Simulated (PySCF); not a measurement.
# Proton affinity of isoxazole, site by site

Molecule: `c1cnoc1` (C3H3NO). Numbering: `[cH:1]1[cH:2][n:3][o:4][cH:5]1` These are map numbers, not IUPAC locants.

Level of theory: ωB97X-D3(BJ)/def2-TZVP single points in PySCF, grid level 2; every species was optimised with PBE0-D3(BJ)/def2-SVP. Zero-point and thermal terms (298.15 K, 1 bar) come from unscaled PBE0-D3(BJ)/def2-SVP harmonic frequencies, with soft modes damped to free rotors in the entropy.

| site | product | PA / kcal/mol | GB / kcal/mol | gas share |
| --- | --- | --- | --- | --- |
| N3 (pyridine-type nitrogen) | `c1c[nH+]oc1` | 205.7 | 198.1 | > 99.9 % |
| O4 (ring oxygen) | `c1cn[oH+]c1` | 163.0 | 156.0 | < 0.1 % |

PA is −ΔH and GB is −ΔG of B + H⁺ → BH⁺ in the gas phase. Shares are Boltzmann weights among the listed products; an error of 10 kJ/mol changes a ratio about 56-fold. Sites whose products fell apart, merged with another or lost in a GFN2-xTB screen aren't listed.

Among these, N3 (pyridine-type nitrogen) wins by 42.1 kcal/mol in gas-phase free energy over O4.

Measured values (NIST Chemistry WebBook, evaluated or the median of agreeing entries): proton affinity (−ΔH) 849 kJ/mol (computed 861, difference 12); gas-phase basicity (−ΔG) 817 kJ/mol (computed 829, difference 12). These are compared with the most favourable site that keeps the skeleton.

Run with `OMP_NUM_THREADS=1 python redox_run.py task.json out` on 1 thread of Arm Neoverse V2, a shared host. Structures, frequencies and single points: 5.3 min of wall time.
